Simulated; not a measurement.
**C4H9: levels of theory**

The task, for C4H9: compare levels of theory; the runs are relaxing the atoms, harmonic vibrations and single point.

Computed with an electronic-structure code (DFT unrestricted B3LYP+D3(BJ), Gaussian basis def2-TZVP, and further levels as typed in the inputs, unless a step's input says otherwise).

## 1. The system as given

Bond lengths: C1–C2 1.521 Å, C2–C3 1.528 Å, C3–C4 1.492 Å, C1–H5 1.095 Å, C1–H6 1.094 Å, C1–H7 1.095 Å, C2–H8 1.097 Å, C2–H9 1.097 Å, C3–H10 1.096 Å, C3–H11 1.096 Å, C4–H12 1.084 Å, C4–H13 1.084 Å. Angles (14 of 21 angles, heavy atoms first): C1–C2–C3 111.4°, C2–C3–C4 111.9°, C1–C2–H8 109.1°, C1–C2–H9 109.0°, C3–C2–H8 110.1°, C3–C2–H9 110.1°, C2–C1–H5 111.0°, C2–C1–H6 110.3°, C2–C1–H7 111.0°, C2–C3–H10 110.1°, C2–C3–H11 109.8°, C4–C3–H10 108.8°, C4–C3–H11 108.8°, C3–C4–H12 120.7°.

Structure file:

```xyz
13

C     1.6946    0.4017    0.4497
C     0.2995    0.5694   -0.1319
C    -0.5935   -0.6228    0.2070
C    -1.9616   -0.4737   -0.3685
H     1.6574    0.3179    1.5406
H     2.3172    1.2655    0.1964
H     2.1802   -0.4952    0.0521
H     0.3759    0.6849   -1.2200
H    -0.1421    1.4942    0.2591
H    -0.6782   -0.7333    1.2937
H    -0.1453   -1.5440   -0.1825
H    -2.4542    0.4921   -0.3832
H    -2.5499   -1.3567   -0.5910
```

## 2. Relaxing the atoms: C4H9

The input, input.yaml:

```yaml
relax:
  f_tol: 0.001
  max_steps: 200
crystal:
  periodic: [false, false, false]
  atoms:
    - { symbol: C, position_ang: [1.69464, 0.40169, 0.4497] }
    - { symbol: C, position_ang: [0.29948, 0.56943, -0.13193] }
    - { symbol: C, position_ang: [-0.59345, -0.6228, 0.20696] }
    - { symbol: C, position_ang: [-1.96161, -0.47366, -0.36848] }
    - { symbol: H, position_ang: [1.65736, 0.31793, 1.54055] }
    - { symbol: H, position_ang: [2.3172, 1.26551, 0.19641] }
    - { symbol: H, position_ang: [2.18024, -0.49523, 0.05211] }
    - { symbol: H, position_ang: [0.37586, 0.68488, -1.22001] }
    - { symbol: H, position_ang: [-0.14205, 1.49423, 0.25909] }
    - { symbol: H, position_ang: [-0.67819, -0.73334, 1.29374] }
    - { symbol: H, position_ang: [-0.14532, -1.54403, -0.18249] }
    - { symbol: H, position_ang: [-2.45421, 0.49213, -0.38319] }
    - { symbol: H, position_ang: [-2.54995, -1.35674, -0.59104] }
magnetization:
  spin_polarized: true
  initial_magnetization: 1
basis:
  gaussian: { orbitals: def2-TZVP }
hamiltonian:
  xc: { name: B3LYP }
  dispersion: d3bj
```

Launch:

```bash
> dft run input.yaml --threads 4 --pin off --max-ram 16384MiB --backend cpu --events-out ev --progress --plain --runs-dir out
```

What it wrote, cut to the lines that bear on the results:

```text
Warning: RAYON_NUM_THREADS=4 ignored (pool sized by the plan → 4); use --threads N
[...]
Functional definition: B3LYP
[...]
1116 factors; their error is unknown
[...]
mean field -4295.25795892 eV, -157.8478185599 hartree, gradient 8.6e-5 eV, S^2 0.753890; 0 other end points of the search recorded, 0 dependent functions left out
[...]
reference -4295.25824308 eV, -157.8478290026 hartree; 17, 16 occupied and 161, 162 virtual orbitals, 1116 factors
relax step   1: F+E_penalty+E_count = -4295.63234591 eV  Δ(F+E_penalty+E_count) = +0.000e0 eV  max|allowed force component| = 6.694e-1 eV/Å  Δτ_max = 0.0000 Å  (29 SCF iters, accepted)
[...]
relax step   4: F+E_penalty+E_count = -4295.65740144 eV  Δ(F+E_penalty+E_count) = -9.699e-4 eV  max|allowed force component| = 5.182e-2 eV/Å  Δτ_max = 0.0620 Å  (31 SCF iters, accepted)
[...]
relax step   7: F+E_penalty+E_count = -4295.65767873 eV  Δ(F+E_penalty+E_count) = -2.117e-5 eV  max|allowed force component| = 1.315e-2 eV/Å  Δτ_max = 0.0196 Å  (33 SCF iters, accepted)
[...]
relax step  10: F+E_penalty+E_count = -4295.65768818 eV  Δ(F+E_penalty+E_count) = -2.252e-7 eV  max|allowed force component| = 1.936e-3 eV/Å  Δτ_max = 0.0017 Å  (34 SCF iters, accepted)
[...]
relax step  11: F+E_penalty+E_count = -4295.65768930 eV  Δ(F+E_penalty+E_count) = -1.120e-6 eV  max|allowed force component| = 6.591e-4 eV/Å  Δτ_max = 0.0028 Å  (33 SCF iters, accepted)
[...]
1116 factors; their error is unknown
[...]
mean field -4295.28465173 eV, -157.8487995024 hartree, gradient 8.2e-6 eV, S^2 0.753970; 1 other end points of the search recorded, 0 dependent functions left out
[...]
reference -4295.28493732 eV, -157.8488099980 hartree; 17, 16 occupied and 161, 162 virtual orbitals, 1116 factors
Total energy: -4295.65797495 eV, -157.8625188779 hartree
Atom 0 at     1.704498     0.413317     0.457699 Å, force    -0.000073    -0.000102     0.000023 eV/Å
Atom 1 at     0.303903     0.568317    -0.125955 Å, force     0.000041     0.000230    -0.000005 eV/Å
Atom 2 at    -0.604744    -0.625535     0.177408 Å, force    -0.000118    -0.000141    -0.000107 eV/Å
Atom 3 at    -1.983821    -0.483542    -0.351432 Å, force     0.000137    -0.000013     0.000081 eV/Å
Atom 4 at     1.668516     0.309057     1.544921 Å, force     0.000017     0.000017     0.000012 eV/Å
Atom 5 at     2.330750     1.276753     0.226602 Å, force    -0.000034    -0.000021    -0.000003 eV/Å
Atom 6 at     2.201173    -0.474135     0.057812 Å, force     0.000009     0.000007    -0.000030 eV/Å
Atom 7 at     0.366206     0.701629    -1.209797 Å, force    -0.000024    -0.000018     0.000015 eV/Å
Atom 8 at    -0.161729     1.477134     0.268237 Å, force    -0.000002     0.000024    -0.000005 eV/Å
Atom 9 at    -0.634322    -0.769622     1.271264 Å, force     0.000011     0.000046     0.000020 eV/Å
Atom 10 at    -0.147826    -1.544299    -0.210287 Å, force     0.000030    -0.000061     0.000025 eV/Å
Atom 11 at    -2.417180     0.495747    -0.507946 Å, force     0.000011     0.000029    -0.000013 eV/Å
Atom 12 at    -2.625425    -1.344821    -0.477105 Å, force    -0.000005     0.000003    -0.000014 eV/Å
Dipole moment:     0.049411     0.001213     0.035560 e Å
```

Run time: 56 s. Hardware: 4 threads of AMD EPYC 7R43 (Zen 3), shared host; peak memory 0.48 GiB.

Step by step:

```
step  E - E(step 1) (eV)  largest force component (eV/Å)
   1              0.0000                          0.6694
   2             -0.0215                          0.1649
   3             -0.0241                          0.1385
   4             -0.0251                          0.0518
   5             -0.0253                          0.0185
   6             -0.0253                          0.0033
   7             -0.0253                          0.0132
   8             -0.0253                          0.0053
   9             -0.0253                          0.0012
  10             -0.0253                          0.0019
  11             -0.0253                          0.0007
  12             -0.0253                          0.0002
```

Step 1 is the start.

Before: Bond lengths: C1–C2 1.521 Å, C2–C3 1.528 Å, C3–C4 1.492 Å, C1–H5 1.095 Å, C1–H6 1.094 Å, C1–H7 1.095 Å, C2–H8 1.097 Å, C2–H9 1.097 Å, C3–H10 1.096 Å, C3–H11 1.096 Å, C4–H12 1.084 Å, C4–H13 1.084 Å. Angles (14 of 21 angles, heavy atoms first): C1–C2–C3 111.4°, C2–C3–C4 111.9°, C1–C2–H8 109.1°, C1–C2–H9 109.0°, C3–C2–H8 110.1°, C3–C2–H9 110.1°, C2–C1–H5 111.0°, C2–C1–H6 110.3°, C2–C1–H7 111.0°, C2–C3–H10 110.1°, C2–C3–H11 109.8°, C4–C3–H10 108.8°, C4–C3–H11 108.8°, C3–C4–H12 120.7°.

After: Bond lengths: C1–C2 1.525 Å, C2–C3 1.531 Å, C3–C4 1.484 Å, C1–H5 1.093 Å, C1–H6 1.091 Å, C1–H7 1.093 Å, C2–H8 1.094 Å, C2–H9 1.095 Å, C3–H10 1.104 Å, C3–H11 1.097 Å, C4–H12 1.082 Å, C4–H13 1.081 Å. Angles (14 of 21 angles, heavy atoms first): C1–C2–C3 113.0°, C2–C3–C4 114.0°, C1–C2–H8 109.8°, C1–C2–H9 109.7°, C3–C2–H8 109.0°, C3–C2–H9 108.9°, C2–C1–H5 111.1°, C2–C1–H6 111.4°, C2–C1–H7 111.1°, C2–C3–H10 108.3°, C2–C3–H11 109.6°, C4–C3–H10 109.9°, C4–C3–H11 110.0°, C3–C4–H12 120.7°.

## 3. Harmonic vibrations

It takes the final geometry of step 2.

The input, input.yaml:

```yaml
crystal:
  periodic: [false, false, false]
  atoms:
    - { symbol: C, position_ang: [1.70449817, 0.41331696, 0.4576991] }
    - { symbol: C, position_ang: [0.30390323, 0.56831717, -0.12595512] }
    - { symbol: C, position_ang: [-0.60474359, -0.62553472, 0.17740777] }
    - { symbol: C, position_ang: [-1.9838205, -0.48354232, -0.3514323] }
    - { symbol: H, position_ang: [1.66851595, 0.3090571, 1.54492143] }
    - { symbol: H, position_ang: [2.33074977, 1.2767535, 0.2266018] }
    - { symbol: H, position_ang: [2.20117315, -0.47413532, 0.0578119] }
    - { symbol: H, position_ang: [0.36620641, 0.70162855, -1.20979727] }
    - { symbol: H, position_ang: [-0.16172948, 1.47713428, 0.26823667] }
    - { symbol: H, position_ang: [-0.63432226, -0.76962209, 1.27126379] }
    - { symbol: H, position_ang: [-0.14782594, -1.54429934, -0.21028651] }
    - { symbol: H, position_ang: [-2.41718001, 0.49574691, -0.50794584] }
    - { symbol: H, position_ang: [-2.62542491, -1.34482068, -0.47710542] }
magnetization:
  spin_polarized: true
  initial_magnetization: 1
basis:
  gaussian: { orbitals: def2-TZVP }
hamiltonian:
  xc: { name: B3LYP }
  dispersion: d3bj
phonons: {}
```

Launch:

```bash
> dft run input.yaml --threads 4 --pin off --max-ram 16384MiB --backend cpu --events-out ev --progress --plain --runs-dir out
```

What it wrote, cut to the lines that bear on the results:

```text
Warning: RAYON_NUM_THREADS=4 ignored (pool sized by the plan → 4); use --threads N
[...]
[... 1 set-up line as earlier in the session ...]
[...]
1116 factors; their error is unknown
[...]
mean field -4295.28465491 eV, -157.8487996195 hartree, gradient 6.1e-5 eV, S^2 0.753970; 0 other end points of the search recorded, 0 dependent functions left out
[...]
reference -4295.28494067 eV, -157.8488101210 hartree; 17, 16 occupied and 161, 162 virtual orbitals, 1116 factors
[...]
1116 factors; their error is unknown
mean field -4295.28455425 eV, -157.8487959204 hartree, gradient 2.2e-6 eV, S^2 0.753970; 0 other end points of the search recorded, 0 dependent functions left out
[...]
reference -4295.28483993 eV, -157.8488064186 hartree; 17, 16 occupied and 161, 162 virtual orbitals, 1116 factors
[...]
1116 factors; their error is unknown
[...]
reference -4295.28473242 eV, -157.8488024679 hartree; 17, 16 occupied and 161, 162 virtual orbitals, 1116 factors
[...]
1116 factors; their error is unknown
mean field -4295.28448343 eV, -157.8487933178 hartree, gradient 2.2e-6 eV, S^2 0.753970; 0 other end points of the search recorded, 0 dependent functions left out
[...]
reference -4295.28476919 eV, -157.8488038190 hartree; 17, 16 occupied and 161, 162 virtual orbitals, 1116 factors
[...]
1116 factors; their error is unknown
mean field -4295.28461338 eV, -157.8487980933 hartree, gradient 2.2e-6 eV, S^2 0.753974; 0 other end points of the search recorded, 0 dependent functions left out
[...]
reference -4295.28489909 eV, -157.8488085929 hartree; 17, 16 occupied and 161, 162 virtual orbitals, 1116 factors
[...]
1116 factors; their error is unknown
mean field -4295.28463071 eV, -157.8487987300 hartree, gradient 2.2e-6 eV, S^2 0.753965; 0 other end points of the search recorded, 0 dependent functions left out
[...]
reference -4295.28491652 eV, -157.8488092335 hartree; 17, 16 occupied and 161, 162 virtual orbitals, 1116 factors
[...]
1116 factors; their error is unknown
```

## 4. The log goes on

The log, continued, cut to the lines that bear on the results:

```text
mean field -4295.28466490 eV, -157.8487999866 hartree, gradient 2.2e-6 eV, S^2 0.753970; 0 other end points of the search recorded, 0 dependent functions left out
[...]
reference -4295.28495068 eV, -157.8488104888 hartree; 17, 16 occupied and 161, 162 virtual orbitals, 1116 factors
[...]
1116 factors; their error is unknown
[...]
mean field -4295.28461335 eV, -157.8487980922 hartree, gradient 2.2e-6 eV, S^2 0.753970; 0 other end points of the search recorded, 0 dependent functions left out
[...]
reference -4295.28489909 eV, -157.8488085930 hartree; 17, 16 occupied and 161, 162 virtual orbitals, 1116 factors
[...]
1116 factors; their error is unknown
mean field -4295.28464609 eV, -157.8487992951 hartree, gradient 2.2e-6 eV, S^2 0.753970; 0 other end points of the search recorded, 0 dependent functions left out
[...]
reference -4295.28489596 eV, -157.8488084779 hartree; 17, 16 occupied and 161, 162 virtual orbitals, 1116 factors
[...]
1116 factors; their error is unknown
mean field -4295.28455394 eV, -157.8487959087 hartree, gradient 2.2e-6 eV, S^2 0.753969; 0 other end points of the search recorded, 0 dependent functions left out
[...]
reference -4295.28483966 eV, -157.8488064089 hartree; 17, 16 occupied and 161, 162 virtual orbitals, 1116 factors
[...]
1116 factors; their error is unknown
[...]
mean field -4295.28462962 eV, -157.8487986902 hartree, gradient 2.2e-6 eV, S^2 0.753970; 0 other end points of the search recorded, 0 dependent functions left out
[...]
reference -4295.28491540 eV, -157.8488091922 hartree; 17, 16 occupied and 161, 162 virtual orbitals, 1116 factors
[...]
1116 factors; their error is unknown
mean field -4295.28462686 eV, -157.8487985887 hartree, gradient 2.2e-6 eV, S^2 0.753970; 0 other end points of the search recorded, 0 dependent functions left out
[...]
reference -4295.28491261 eV, -157.8488090896 hartree; 17, 16 occupied and 161, 162 virtual orbitals, 1116 factors
```

## 5. More of the same log

Output, continued, cut to the lines that bear on the results:

```text
[...]
1116 factors; their error is unknown
mean field -4295.28462653 eV, -157.8487985767 hartree, gradient 2.2e-6 eV, S^2 0.753970; 0 other end points of the search recorded, 0 dependent functions left out
[...]
reference -4295.28491229 eV, -157.8488090782 hartree; 17, 16 occupied and 161, 162 virtual orbitals, 1116 factors
[...]
1116 factors; their error is unknown
mean field -4295.28465240 eV, -157.8487995273 hartree, gradient 2.2e-6 eV, S^2 0.753969; 0 other end points of the search recorded, 0 dependent functions left out
[...]
reference -4295.28493816 eV, -157.8488100288 hartree; 17, 16 occupied and 161, 162 virtual orbitals, 1116 factors
[...]
1116 factors; their error is unknown
mean field -4295.28462312 eV, -157.8487984513 hartree, gradient 2.2e-6 eV, S^2 0.753969; 0 other end points of the search recorded, 0 dependent functions left out
[...]
Atom 6 at     2.201173    -0.474135     0.057812 Å, force     0.000002     0.000006    -0.000028 eV/Å
Atom 7 at     0.366206     0.701629    -1.209797 Å, force    -0.000028    -0.000009     0.000017 eV/Å
Atom 8 at    -0.161729     1.477134     0.268237 Å, force    -0.000002     0.000039    -0.000014 eV/Å
Atom 9 at    -0.634322    -0.769622     1.271264 Å, force     0.000003     0.000029     0.000024 eV/Å
Atom 10 at    -0.147826    -1.544299    -0.210287 Å, force     0.000037    -0.000062     0.000026 eV/Å
Atom 11 at    -2.417180     0.495747    -0.507946 Å, force    -0.000002     0.000024    -0.000031 eV/Å
Atom 12 at    -2.625425    -1.344821    -0.477105 Å, force    -0.000006     0.000005    -0.000011 eV/Å
Dipole moment:     0.049410     0.001214     0.035561 e Å
Vibrations: 93.49 131.62 239.43 265.23 431.47 490.40 733.18 826.73 866.74 969.14 1035.62 1076.19 1094.60 1169.43 1249.35 1316.53 1327.38 1391.97 1414.78 1463.19 1467.76 1493.23 1499.17 1508.19 2914.04 2999.68 3019.39 3025.76 3047.12 3084.34 3091.61 3141.39 3239.95 cm⁻¹, zero-point energy [...]
```

Wall time 3.6 min (4 threads of AMD EPYC 7R43 (Zen 3), shared host); peak memory 0.46 GiB.

Harmonic frequencies from the force constants, with rigid motions projected out (i: imaginary):

```tsv
mode	cm⁻¹
1	94
2	132
3	239
4	265
5	432
6	490
7	733
8	827
9	867
10	969
11	1036
12	1076
13	1095
14	1170
15	1250
16	1317
17	1328
18	1392
19	1415
20	1463
21	1468
22	1493
23	1499
24	1508
25	2914
26	3000
27	3020
28	3026
29	3047
30	3085
31	3092
32	3142
33	3240
```

## 6. Single point: unrestricted Hartree-Fock, Gaussian basis def2-TZVP

It takes the final geometry of step 2.

Edit input.yaml of step 3 so:

```diff
@@ -22,4 +22,2 @@
 hamiltonian:
-  xc: { name: B3LYP }
-  dispersion: d3bj
-phonons: {}
+  xc: hf
```

Launch:

```bash
> dft run input.yaml --threads 4 --pin off --max-ram 16384MiB --backend cpu --events-out ev --progress --plain --runs-dir out
```

What it wrote:

```text
Warning: RAYON_NUM_THREADS=4 ignored (pool sized by the plan → 4); use --threads N
Engine: dft, x86_64-unknown-linux-gnu
Functional definition: HF
  exchange = exact_x
  correlation = 0
1328 factors; their error is unknown
mean field evaluation 1: about -4260.9641 eV, gradient 2.5e1 eV
mean field evaluation 2: about -4264.0792 eV, gradient 9.4e0 eV
mean field evaluation 4: about -4264.6415 eV, gradient 7.1e-1 eV
mean field evaluation 8: about -4264.6495 eV, gradient 4.3e-2 eV
mean field -4264.69160934 eV, -156.7245259315 hartree, gradient 2.6e-5 eV, S^2 0.763327; 0 other end points of the search recorded, 0 dependent functions left out
reference -4264.69160934 eV, -156.7245259315 hartree; 17, 16 occupied and 161, 162 virtual orbitals, 1328 factors
Total energy: -4264.69160934 eV, -156.7245259315 hartree
```

It took 1.3 s on 4 threads of AMD EPYC 7R43 (Zen 3), shared host; peak memory 0.43 GiB.

## 7. Single point: unrestricted LDA, Gaussian basis def2-TZVP

It takes the final geometry of step 2.

Edit input.yaml of step 6 so:

```diff
@@ -22,2 +22,2 @@
 hamiltonian:
-  xc: hf
+  xc: lda
```

Launch:

```bash
> dft run input.yaml --threads 4 --pin off --max-ram 16384MiB --backend cpu --events-out ev --progress --plain --runs-dir out
```

What it wrote:

```text
Warning: RAYON_NUM_THREADS=4 ignored (pool sized by the plan → 4); use --threads N
[... 1 set-up line as earlier in the session ...]
Functional definition: SPW92
  exchange = slater_x
  correlation = pw_c
1116 factors; their error is unknown
mean field evaluation 1: about -4235.7816 eV, gradient 6.0e1 eV
mean field evaluation 2: about -4203.3041 eV, gradient 9.6e1 eV
mean field evaluation 4: about -4253.1643 eV, gradient 7.2e0 eV
mean field evaluation 8: about -4253.3975 eV, gradient 8.0e-2 eV
mean field evaluation 16: about -4253.3521 eV, gradient 5.5e-4 eV
mean field -4253.35214420 eV, -156.3078082736 hartree, gradient 6.7e-5 eV, S^2 0.752267; 0 other end points of the search recorded, 0 dependent functions left out
reference -4253.35218468 eV, -156.3078097613 hartree; 17, 16 occupied and 161, 162 virtual orbitals, 1116 factors
Total energy: -4253.35218468 eV, -156.3078097613 hartree
```

It took 1 s on 4 threads of AMD EPYC 7R43 (Zen 3), shared host; peak memory 0.23 GiB.

## 8. Single point: unrestricted PBE, Gaussian basis def2-TZVP

It takes the final geometry of step 2.

Edit input.yaml of step 7 so:

```diff
@@ -22,2 +22,2 @@
 hamiltonian:
-  xc: lda
+  xc: pbe
```

Launch:

```bash
> dft run input.yaml --threads 4 --pin off --max-ram 16384MiB --backend cpu --events-out ev --progress --plain --runs-dir out
```

What it wrote:

```text
Warning: RAYON_NUM_THREADS=4 ignored (pool sized by the plan → 4); use --threads N
[... 1 set-up line as earlier in the session ...]
Functional definition: PBE
  parameter kappa = 0.804
  parameter beta = 0.06672455060314922
  exchange = pbe_x(kappa = kappa, mu = beta*pi^2/3)
  correlation = pbe_c(beta = beta)
1116 factors; their error is unknown
mean field evaluation 1: about -4272.7843 eV, gradient 5.7e1 eV
mean field evaluation 2: about -4245.4247 eV, gradient 8.9e1 eV
mean field evaluation 4: about -4288.5005 eV, gradient 6.2e0 eV
mean field evaluation 8: about -4288.6726 eV, gradient 4.3e-2 eV
mean field evaluation 16: about -4288.6249 eV, gradient 2.7e-4 eV
mean field -4288.62492172 eV, -157.6040589387 hartree, gradient 3.8e-5 eV, S^2 0.753692; 0 other end points of the search recorded, 0 dependent functions left out
reference -4288.62496653 eV, -157.6040605857 hartree; 17, 16 occupied and 161, 162 virtual orbitals, 1116 factors
Total energy: -4288.62496653 eV, -157.6040605857 hartree
```

It took 1.9 s on 4 threads of AMD EPYC 7R43 (Zen 3), shared host; peak memory 0.24 GiB.

## 9. Single point: unrestricted r2SCAN, Gaussian basis def2-TZVP

It takes the final geometry of step 2.

Edit input.yaml of step 8 so:

```diff
@@ -22,2 +22,2 @@
 hamiltonian:
-  xc: pbe
+  xc: r2scan
```

Launch:

```bash
> dft run input.yaml --threads 4 --pin off --max-ram 16384MiB --backend cpu --events-out ev --progress --plain --runs-dir out
```

What it wrote:

```text
Warning: RAYON_NUM_THREADS=4 ignored (pool sized by the plan → 4); use --threads N
[... 1 set-up line as earlier in the session ...]
Functional definition: r2SCAN
  parameter k0 = 0.174
  parameter k1 = 0.065
  parameter a1 = 4.9479
  exchange = r2scan_x(k0 = k0, k1 = k1, a1 = a1)
  correlation = r2scan_c
1116 factors; their error is unknown
mean field evaluation 1: about -4279.3240 eV, gradient 5.1e1 eV
mean field evaluation 2: about -4268.5903 eV, gradient 6.7e1 eV
mean field evaluation 4: about -4292.2308 eV, gradient 3.5e0 eV
mean field evaluation 8: about -4292.2897 eV, gradient 4.6e-2 eV
mean field evaluation 16: about -4292.2408 eV, gradient 6.6e-4 eV
mean field -4292.24081684 eV, -157.7369406337 hartree, gradient 6.5e-5 eV, S^2 0.756929; 0 other end points of the search recorded, 0 dependent functions left out
reference -4292.24083117 eV, -157.7369411603 hartree; 17, 16 occupied and 161, 162 virtual orbitals, 1116 factors
Total energy: -4292.24083117 eV, -157.7369411603 hartree
```

Run time: 3.4 s. Hardware: 4 threads of AMD EPYC 7R43 (Zen 3), shared host; peak memory 0.29 GiB.

## 10. Single point: unrestricted B3LYP, Gaussian basis def2-TZVP

It takes the final geometry of step 2.

Edit input.yaml of step 9 so:

```diff
@@ -22,2 +22,2 @@
 hamiltonian:
-  xc: r2scan
+  xc: { name: B3LYP }
```

Launch:

```bash
> dft run input.yaml --threads 4 --pin off --max-ram 16384MiB --backend cpu --events-out ev --progress --plain --runs-dir out
```

What it wrote:

```text
Warning: RAYON_NUM_THREADS=4 ignored (pool sized by the plan → 4); use --threads N
[... 2 set-up lines as earlier in the session ...]
  parameter a0 = 0.2
  parameter ax = 0.72
  parameter ac = 0.81
  exchange = (1 - a0 - ax)*slater_x + ax*b88_x + a0*exact_x
  correlation = (1 - ac)*vwn_rpa_c + ac*lyp_c
1116 factors; their error is unknown
mean field evaluation 1: about -4283.5202 eV, gradient 4.9e1 eV
mean field evaluation 2: about -4275.6324 eV, gradient 6.2e1 eV
mean field evaluation 4: about -4295.2814 eV, gradient 2.8e0 eV
mean field evaluation 8: about -4295.2846 eV, gradient 5.3e-2 eV
mean field evaluation 16: about -4295.2847 eV, gradient 6.1e-5 eV
mean field -4295.28465491 eV, -157.8487996195 hartree, gradient 6.1e-5 eV, S^2 0.753970; 0 other end points of the search recorded, 0 dependent functions left out
reference -4295.28494067 eV, -157.8488101210 hartree; 17, 16 occupied and 161, 162 virtual orbitals, 1116 factors
Total energy: -4295.28494067 eV, -157.8488101210 hartree
```

Run time: 2.2 s. Hardware: 4 threads of AMD EPYC 7R43 (Zen 3), shared host; peak memory 0.43 GiB.

[end of part 1 of 2]
